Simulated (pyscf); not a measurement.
Elementary routes open to H₃C–CH₂–Br (SMILES CCBr) + CH₃• (SMILES [CH3]) in the gas phase (doublet surface):
A. H₃C–CH₂–CH₃ (SMILES CCC) + Br• (SMILES [Br]) (Br–C broken; C–C formed)
B. H₃C–CH₃ (SMILES CC) + •H₂C–Br (SMILES [CH2]Br) (C–C broken; C–C formed)

Structures and frequencies: ωB97X-D3(BJ)/def2-SVP in PySCF.

Problem. Rank the routes by free-energy barrier at 900 K, lowest first, for ωB97M-D3(BJ)/def2-TZVP energies (ideal gas, 1 atm, RRHO with modes under 100 cm⁻¹ raised to 100, one conformer, R ln 2 for chiral ones without a mode under 150 cm⁻¹).

Solution. A (2.28 eV), B (3.38 eV)

Route A is the fastest of these, ahead of the next by 1.10 eV. The most stable products are those of A (ΔG = -0.33 eV), so kinetics and thermodynamics agree. At 298 K A is still the fastest. Not ranked here is the exit to •H₂C–CH₂–Br + CH₄ (energy barrier +0.61 eV at ωB97M-D3(BJ)/def2-TZVP; this is not a free energy at 900 K, so it can't be set directly against the barriers above). Only these routes are compared; each barrier is that of the saddle found, and lower ones may exist. Left out: orbital degeneracy and the spin-orbit lowering of Br, which is large for Br, Se, Te and I. Elements up to Kr have no core potential and no relativistic terms here.
